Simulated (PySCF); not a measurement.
**doublet [C2F2]+: levels of theory compared**

We compute a comparison of 6 runs (U-r2SCAN/cc-pVTZ, U-revPBE/cc-pVTZ, U-wB97X/cc-pVTZ, UCAM-B3LYP/cc-pVTZ, USVWN5/cc-pVTZ, UTPSS/cc-pVTZ) of doublet [C2F2]+. Input form: a Python script.

Program for the calculation: PySCF 2.14.0.

2 further runs of the same task are left out: 2 set aside as unsound or not needed. Runs told in other sessions of the task aren't counted.

### Step 1. Starting point

[C2F2]+ has 4 atoms, charge +1, and is taken as a doublet. As SMILES of the parent species, `FC#CF`. Geometry: relaxed at PBE0-D4/def2-TZVP. That shape belongs to the parent species and isn't relaxed for this state.

Bond lengths: F1–C2 1.277 Å, C2–C3 1.184 Å, C3–F4 1.277 Å. Angles: F1–C2–C3 180.0°, C2–C3–F4 180.0°.

### Step 2. The energy at U-r2SCAN/cc-pVTZ (run 1)

input.py reads:

```python
from pyscf import gto, dft

mol = gto.M(
    atom='''
F     -0.257759     0.241885     3.501285
C     -0.063684     0.057070     1.102088
C      0.116029    -0.114139    -1.121363
F      0.310104    -0.298955    -3.520560
''',
    charge=1,
    unit='bohr',
    max_memory=1860,
    verbose=3,
    spin=1,
    basis='cc-pvtz',
)

myscf = dft.UKS(mol, xc='r2scan')
myscf.conv_tol = 1e-10
myscf.grids.level = 5
myscf.kernel()
if not myscf.converged:
    myscf = myscf.newton().run(myscf.mo_coeff, myscf.mo_occ)

e_tot = myscf.e_tot
print('E(%s) = %.9f' % ('R2SCAN', e_tot))
```

Run with:

```console
$ OMP_NUM_THREADS=1 python input.py
```

Output:

```text
WARN: HOMO -0.302517096060581 >= LUMO -0.302517096060582

converged SCF energy = -275.324605906671  <S^2> = 0.75278846  2S+1 = 2.0027865
E(R2SCAN) = -275.324605907
```

Run time: 74 s. Hardware: 1 thread of Arm Neoverse V1, shared host; peak memory 0.72 GiB.

### Step 3. A single-point energy at U-revPBE/cc-pVTZ (run 2)

input.py reads:

```python
from pyscf import gto, dft

mol = gto.M(
    atom='''
F     -0.136400     0.128000     1.852800
C     -0.033700     0.030200     0.583200
C      0.061400    -0.060400    -0.593400
F      0.164100    -0.158200    -1.863000
''',
    charge=1,
    verbose=3,
    max_memory=1860,
    spin=1,
    basis='cc-pvtz',
)

mf = dft.UKS(mol, xc='revpbe')
mf.conv_tol = 1e-10
mf.grids.level = 5
mf.kernel()
if not mf.converged:
    mf = mf.newton().run(mf.mo_coeff, mf.mo_occ)

e_final = mf.e_tot
print('E = %.10f Eh' % e_final)
```

Run with:

```console
$ OMP_NUM_THREADS=1 python input.py
```

Output:

```text
WARN: HOMO -0.292008978594902 >= LUMO -0.292008978594901

converged SCF energy = -275.375458313493  <S^2> = 0.75139099  2S+1 = 2.0013905
E = -275.3754583135 Eh
```

It took 28 s on 1 thread of Arm Neoverse V1, shared host; peak memory 0.66 GiB.

Runs 3 to 4 aren't shown in full; the table further down has their settings and results.

### Step 4. A single-point energy at USVWN5/cc-pVTZ (run 5)

job.py reads:

```python
from pyscf import gto, dft

system = gto.M(
    atom=[
    ('F', (-0.136400, 0.128000, 1.852800)),
    ('C', (-0.033700, 0.030200, 0.583200)),
    ('C', (0.061400, -0.060400, -0.593400)),
    ('F', (0.164100, -0.158200, -1.863000)),
],
    verbose=3,
    charge=1,
    max_memory=1860,
    basis='cc-pvtz',
    spin=1,
)

mf = dft.UKS(system, xc='svwn')
mf.conv_tol = 1e-10
mf.grids.level = 5
mf.kernel()
if not mf.converged:
    mf = mf.newton().run(mf.mo_coeff, mf.mo_occ)

etot = mf.e_tot
print('E = %.10f Eh' % etot)
```

Run with:

```console
$ OMP_NUM_THREADS=1 python job.py
```

Output:

```text
WARN: HOMO -0.604866700411314 >= LUMO -0.603994688899952

WARN: HOMO -0.572123296114763 >= LUMO -0.571493824252401

converged SCF energy = -273.503937826588  <S^2> = 0.7505997  2S+1 = 2.0005996
E = -273.5039378266 Eh
```

Run time: 19 s. Hardware: 1 thread of Arm Neoverse V1, shared host; peak memory 0.45 GiB.

### Step 5. The energy at UTPSS/cc-pVTZ (run 6)

run.py reads:

```python
from pyscf import gto, dft

mol = gto.M(
    atom='''
F   -0.136400   0.128000   1.852800
C   -0.033700   0.030200   0.583200
C    0.061400  -0.060400  -0.593400
F    0.164100  -0.158200  -1.863000
''',
    max_memory=1860,
    verbose=4,
    basis='cc-pvtz',
    charge=1,
    spin=1,
)

mf = dft.UKS(mol)
mf.xc = 'tpss'
mf.grids.level = 5
mf.conv_tol = 1e-10
mf.kernel()
if not mf.converged:
    mf = mf.newton().run(mf.mo_coeff, mf.mo_occ)

e_final = mf.e_tot
print(f'total energy: {e_final:.8f} hartree')
```

Run with:

```console
$ OMP_NUM_THREADS=1 python run.py
```

Output:

```text
PySCF version 2.14.0

[... 53 lines left out ...]
WARN: beta  nocc = 14  HOMO -0.297447483905361 >= LUMO -0.297447377863386
[... 1 line left out ...]
WARN: HOMO -0.297447377863388 >= LUMO -0.297447377863386
[... 42 lines left out ...]
converged SCF energy = -275.48220543662  <S^2> = 0.75168353  2S+1 = 2.0016828
total energy: -275.48220544 hartree
```

It took 74 s on 1 thread of Arm Neoverse V1, shared host; peak memory 0.72 GiB.

### Step 6. The series

```
run               level  energy (Eh)  HOMO energy (eV)  LUMO energy (eV)   ⟨S²⟩  wall time
  1    U-r2SCAN/cc-pVTZ  -275.324606            -15.74            -14.71  0.753       74 s
  2    U-revPBE/cc-pVTZ  -275.375458            -15.32            -14.90  0.751       28 s
  3     U-wB97X/cc-pVTZ  -275.379063            -19.44            -11.52  0.752       46 s
  4  UCAM-B3LYP/cc-pVTZ  -275.359292            -18.50            -12.78  0.752       43 s
  5      USVWN5/cc-pVTZ  -273.503938            -15.54            -15.51  0.751       19 s
  6       UTPSS/cc-pVTZ  -275.482205            -15.52            -14.89  0.752       74 s
```

### Step 7. Results

| quantity | value |
| --- | --- |
| run 6: total energy | -275.48221 Eh |
| run 6: HOMO energy (highest over α and β) | -15.52 eV |
| run 6: LUMO energy (lowest over α and β) | -14.89 eV |
| run 6: ⟨S²⟩ | 0.752 |

What this shows: Totals of different functionals can't be ranked against each other. All runs together took 4.7 min, the longest 74 s.
